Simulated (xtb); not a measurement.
# C3H4N2 (SMILES [H]/N=C(\C)C#N) at GFN1-xTB

We compute a structure relaxation of C3H4N2. 

The calculation is run with xtb 6.7.1 later snapshot.

5 further runs of the same task are left out: 1 that didn't finish, 4 set aside as unsound or not needed.

### Step 1. The structure to begin with

C3H4N2 has 9 atoms, charge 0, and is taken as a singlet. SMILES: `[H]/N=C(\C)C#N`. Geometry: relaxed at GFN2-xTB. The run starts from this shape.

Bond lengths: C1–C2 1.502 Å, C2–N3 1.260 Å, C2–C4 1.433 Å, C4–N5 1.144 Å, C1–H6 1.090 Å, C1–H7 1.089 Å, C1–H8 1.090 Å, N3–H9 1.018 Å. Some angles: C1–C2–N3 128.5°, C1–C2–C4 113.8°, N3–C2–C4 117.6°, C2–C4–N5 177.8°, C2–C1–H6 110.0°, C2–C1–H7 110.6°, C2–C1–H8 109.6°, C2–N3–H9 115.2°, H6–C1–H7 109.5°, H6–C1–H8 107.7°.

### Step 2. A geometry optimisation at GFN1-xTB

struc.tmol reads:

```
$coord
     -0.321253441186     -1.658763797674     -0.904952046561  c
      0.262766417629      0.659571109278      0.626538696620  c
      1.318726478809      0.803530445452      2.755182895182  n
     -0.512852772962      2.972369118685     -0.549607946086  c
     -1.148348771413      4.776396163559     -1.557814628096  n
      0.516651122473     -1.494093063174     -2.778615499127  h
      0.403418733085     -3.344626267975      0.027419926068  h
     -2.359795498126     -1.833601258724     -1.143114230047  h
      1.840687731692     -0.880763552166      3.524962832048  h
$end
```

Started as:

```bash
$ xtb struc.tmol --uhf 0 -o vtight --gfn1 | tee out.txt
```

Standard output:

```text
* xtb version 6.7.1
[...]
[WARNING] Please study the warnings concerning your input carefully
-1- prog_main_parseArguments: The use of '--gfn1' is discouraged, please use '--gfn 1' next time
########################################################################
[...]
          :  # basis functions                  28          :
[...]
          :  # electrons                        26          :
[...]
          :  Hamiltonian                  GFN1-xTB          :
[...]
          :  net charge                          0          :
          :  unpaired electrons                  0          :
[...]
   *** convergence criteria satisfied after 10 iterations ***
[...]
   *** GEOMETRY OPTIMIZATION CONVERGED AFTER 16 ITERATIONS ***
[...]
   *** convergence criteria satisfied after 3 iterations ***
[...]
         ::                     SUMMARY                     ::
         :::::::::::::::::::::::::::::::::::::::::::::::::::::
         :: total energy             -14.822465906593 Eh    ::
         :: gradient norm              0.000021386139 Eh/a0 ::
         :: HOMO-LUMO gap              3.586505416988 eV    ::
         ::.................................................::
         :: SCC energy               -15.061049632653 Eh    ::
         :: -> electrostatic           0.029300345331 Eh    ::
         :: repulsion energy           0.241340860760 Eh    ::
         :: dispersion energy         -0.002757134700 Eh    ::
         :: halogen bond corr.         0.000000000000 Eh    ::
         :: add. restraining           0.000000000000 Eh    ::
         :: total charge               0.000000000000 e     ::
         :::::::::::::::::::::::::::::::::::::::::::::::::::::
[...]
        13        2.0000           -0.4468807             -12.1602 (HOMO)
        14                         -0.3150790              -8.5737 (LUMO)
[...]
     #   Z sym  total        # sym  WBO       # sym  WBO       # sym  WBO
 ---------------------------------------------------------------------------
     1   6      3.995 --     2      0.992     7      0.983     8      0.969
                             6      0.969
     2   6      3.965 --     3      1.865     4      1.067     1      0.992
     3   7      3.017 --     2      1.865     9      0.948     5      0.105
     4   6      3.954 --     5      2.844     2      1.067
     5   7      3.007 --     4      2.844     3      0.105
     6   1      1.002 --     1      0.969
     7   1      1.001 --     1      0.983
     8   1      1.002 --     1      0.969
     9   1      0.977 --     3      0.948
 ---------------------------------------------------------------------------
[...]
          | TOTAL ENERGY              -14.822465906593 Eh   |
          | GRADIENT NORM               0.000021386139 Eh/α |
          | HOMO-LUMO GAP               3.586505416988 eV   |
           -------------------------------------------------
[...]
```

Standard error:

```text
normal termination of xtb
```

It took 0.067 s on 1 thread of Arm Neoverse V2, shared host.

The path in brief:

| step | energy from the first frame kept (eV) |
| --- | --- |
| 0 | 0.0000 |
| 1 | -0.0122 |
| 2 | -0.0111 |
| 3 | -0.0163 |
| 4 | -0.0172 |
| 5 | -0.0174 |
| 6 | -0.0174 |
| 7 | -0.0174 |
| 8 | -0.0175 |
| 9 | -0.0175 |
| 10 | -0.0175 |
| 11 | -0.0175 |
| 12 | -0.0175 |
| 13 | -0.0175 |
| 14 | -0.0175 |
| 15 | -0.0175 |

After the run. Bond lengths: C1–C2 1.508 Å, C2–N3 1.264 Å, C2–C4 1.436 Å, C4–N5 1.150 Å, C1–H6 1.090 Å, C1–H7 1.089 Å, C1–H8 1.090 Å, N3–H9 1.023 Å. Some angles: C1–C2–N3 125.2°, C1–C2–C4 115.1°, N3–C2–C4 119.8°, C2–C4–N5 177.5°, C2–C1–H6 109.8°, C2–C1–H7 110.6°, C2–C1–H8 109.8°, C2–N3–H9 113.5°, H6–C1–H7 109.3°, H6–C1–H8 108.0°.

### Step 3. What came out

Level: GFN1-xTB.

```
               quantity         value
total energy at the end  -14.82247 Eh
          dipole moment        4.93 D
            HOMO energy     -12.16 eV
            LUMO energy      -8.57 eV
          HOMO–LUMO gap       3.59 eV
      dispersion energy  -7.24 kJ/mol
```

In words: At the final geometry: Bond lengths: C1–C2 1.508 Å, C2–N3 1.264 Å, C2–C4 1.436 Å, C4–N5 1.150 Å, C1–H6 1.090 Å, C1–H7 1.089 Å, C1–H8 1.090 Å, N3–H9 1.023 Å. Some angles: C1–C2–N3 125.2°, C1–C2–C4 115.1°, N3–C2–C4 119.8°, C2–C4–N5 177.5°, C2–C1–H6 109.8°, C2–C1–H7 110.6°, C2–C1–H8 109.8°, C2–N3–H9 113.5°, H6–C1–H7 109.3°, H6–C1–H8 108.0°. The optimisation took 16 steps and changed the energy by -0.018 eV. Mulliken charges run from -0.39 on N3 to +0.21 on H9.
